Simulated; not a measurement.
## GeS (Pnma, No. 62): smallest direct gap on the k points sampled by level of theory

No measured gap is used here.

| level (code) | value (eV) | cell (Å³/atom) |
|---|---|---|
| HSE06 | [?] | 21.75 |
| PBE0 | 2.38 | 21.86 |
| G0W0@PBEsol | 1.63 ± 0.0009 | 20.48 |

Problem. Fill in the missing entries.

Solution. 
- HSE06, value (eV): 1.71

Computed values are for a static lattice. Levels without +SOC have no spin–orbit coupling; where heavier elements are present it shifts gaps, mostly down, and can invert bands.  A ± on a computed value is a rough bar: the spread of its extrapolation, a floor set from checks against published values, or a statistical error. G0W0@PBEsol: filled d or f shells below the valence bands can shift G0W0 gaps through exchange with them, which wasn't tested here. Values are at the level's own equilibrium cell; G0W0@PBEsol at the measured cell. K meshes differ between the levels. The program's density-functional and Hartree–Fock values are scalar-relativistic unless marked +SOC, with PAW data made under PBE.
